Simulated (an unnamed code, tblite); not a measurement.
Cn (charge -1): E(high spin) − E(low spin) (eV) at several levels, gas phase, relaxed structures; the unnamed code, xTB through tblite. Each state is relaxed at the level in the geometry column; the other columns are single points. Clusters are the lowest isomers that short searches found in that spin, judged at the geometry's level. xTB has no spin-polarisation term. The structures are stationary points that may keep the symmetry of their start. Correlated methods freeze inner cores and use unrestricted references for open shells. Remarks come from the PBE and PBE0 runs and from stability tests at other levels; not every state was tested. A HOMO above zero means that the electron is unbound at that level and held by the basis, or that self-interaction error raises the level; the energy of removing that electron tells which. HOMO above LUMO (over both spins in singlets and doublets, within one spin in higher multiplets; at PBE or PBE0), or a gap under 0.15 eV within one spin, warns that the state may not be the lowest or that an electron is smeared out.

```json
{"species": "C3⁻", "state": "quartet − doublet", "geometry": "PBE0-D4/def2-TZVPD", "GFN2-xTB": "1.79", "PBE-D4/def2-TZVPD": "1.70", "PBE0-D4/def2-TZVPD": "1.92", "RPA@PBE/def2-TZVPD": "1.85", "CCSD(T)/def2-TZVPPD": "2.07", "remarks": "HOMO above zero at PBE or PBE0, HOMO above zero (quartet)"}
{"species": "C4⁻", "state": "quartet − doublet", "geometry": "PBE-D4/def2-TZVPD", "GFN2-xTB": "3.36", "PBE-D4/def2-TZVPD": "2.84", "PBE0-D4/def2-TZVPD": "2.78", "RPA@PBE/def2-TZVPD": "2.89", "CCSD(T)/def2-TZVPPD": "2.96", "remarks": "HOMO above zero (quartet), gap within one spin near zero at PBE or PBE0 (quartet)"}
{"species": "C5⁻", "state": "quartet − doublet", "geometry": "PBE-D4/def2-SVPD", "GFN2-xTB": "2.03", "PBE-D4/def2-TZVPD": "1.88", "PBE0-D4/def2-TZVPD": "1.98", "RPA@PBE/def2-TZVPD": "1.93", "CCSD(T)/def2-TZVPPD": "2.30", "remarks": "HOMO above zero at PBE or PBE0"}
```

(1) Estimate the column for GFN1-xTB.

(1) C3⁻ 1.49; C4⁻ 3.82; C5⁻ 1.66.

Over the 3 species that have every level, the mean is 2.32 at GFN1-xTB, 2.39 at GFN2-xTB, 2.14 at PBE-D4/def2-TZVPD, 2.23 at PBE0-D4/def2-TZVPD, 2.22 at RPA@PBE/def2-TZVPD, 2.44 at CCSD(T)/def2-TZVPPD. The mean absolute difference from CCSD(T)/def2-TZVPPD, which is a yardstick and not exact, is 0.69 for GFN1-xTB, 0.32 for GFN2-xTB, 0.30 for PBE-D4/def2-TZVPD, 0.22 for PBE0-D4/def2-TZVPD, 0.22 for RPA@PBE/def2-TZVPD (levels in sets of like size).

Timing: timed runs behind this (inputs of 3 to 5 atoms), on Arm Neoverse V1 or Arm Neoverse V2. Of these: PBE0-D4/def2-TZVPD relaxation in the unnamed code (3 atoms), 1.3 s on 4 threads; PBE-D4/def2-TZVPD single point in the unnamed code (7 runs, 3 to 5 atoms), 0.7 to 5 s each on 4 threads; PBE0-D4/def2-TZVPD single point in the unnamed code (7 runs, 3 to 5 atoms), 1.4 to 10 s each on 4 threads; CCSD(T)/def2-TZVPPD single point in the unnamed code (6 runs, 3 to 5 atoms), 3.6 s to 6.9 min each on 4 threads; PBE-D4/def2-SVPD relaxation in the unnamed code (5 atoms), 67 s on 4 threads. The hosts were shared with other jobs. The unnamed code was a development build.
